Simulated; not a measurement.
Worked example: the barrier

An elementary step of C$_{2}$H$_{3}$Cl$_{2}$F, closed shell (C₂H₃Cl₂F (FC(Cl)CCl) → C₂H₂Cl₂ (ClC=CCl) + HF; bonds formed: F1–H8; bonds broken: F1–C2, C5–H8). “Start” is the structure reached by relaxing down from the saddle towards the reactants; PBE0-D4/def2-TZVP structures. The saddle:

| atom | x (Å) | y (Å) | z (Å) |
| --- | --- | --- | --- |
| F1 | 1.0589 | -1.2468 | -0.7522 |
| C2 | 0.3387 | 0.5112 | -0.3689 |
| Cl3 | -0.3193 | 1.0210 | -1.8237 |
| H4 | 1.3458 | 0.8561 | -0.1766 |
| C5 | -0.4215 | -0.0507 | 0.6802 |
| Cl6 | -2.1467 | -0.1634 | 0.5548 |
| H7 | -0.0689 | 0.1595 | 1.6842 |
| H8 | 0.2131 | -1.0870 | 0.2021 |

Program: an electronic-structure code. Basis: def2-TZVPP and def2-QZVPP. Cores are frozen in the correlated methods.

Energies in eV:

| quantity | saddle | start |
| --- | --- | --- |
| Hartree–Fock, triple zeta (X = 3) | -29820.28768 | -29823.98197 |
| Hartree–Fock, quadruple zeta (X = 4) | -29821.19981 | -29824.88701 |
| MP2 correlation, X = 3 | -27.02024 | -26.27202 |
| MP2 correlation, X = 4 | -29.37762 | -28.60860 |
| CCSD(T) correlation, X = 3 | -29.30820 | -28.60838 |

(1) Work out the barrier at the basis limit: extrapolate Hartree–Fock as E(X) = E∞ + A exp(−7.88 √X) and the MP2 correlation as E(X) = E∞ + B X^−2.97 (the exponents that Neese and Valeev fitted for def2-TZVPP and QZVPP), then add CCSD(T) − MP2 in triple zeta.

No T1 diagnostic of these runs exceeds 0.019.

Answers

(1) Each step is linear, so take the differences first (saddle − start): Hartree–Fock 3.69429 (X = 3) and 3.68720 (X = 4); MP2 correlation -0.74822 and -0.76902; CCSD(T) correlation -0.69982.
Two points give E∞ = E(4) + w [E(4) − E(3)], with w = 1/(exp(7.88 (2 − √3)) − 1) = 0.1377 for Hartree–Fock and w = 1/((4/3)^2.97 − 1) = 0.7407 for the correlation.
Hartree–Fock: 3.68720 + 0.1377 × (-0.00709) = 3.6862 eV.
MP2 correlation: -0.76902 + 0.7407 × (-0.02080) = -0.7844 eV.
CCSD(T) − MP2: -0.69982 − (-0.74822) = 0.0484 eV.
Sum: 3.6862 + (-0.7844) + 0.0484 = 2.9502 eV, or 68.03 kcal/mol. Plain CCSD(T) in triple zeta gives 2.9945 eV, so the larger basis shifts the result by -0.0443 eV.

For scale, one of the runs: CCSD(T)/def2-TZVPP, 219 basis functions, launched by `dft run in.yaml --threads 4 --pin off --events-out ev --progress --plain --max-ram 9574MiB`. Hardware: 4 CPU threads of an AMD EPYC 9R45, shared host. Wall time 28 s; peak host memory 3.4 GiB.
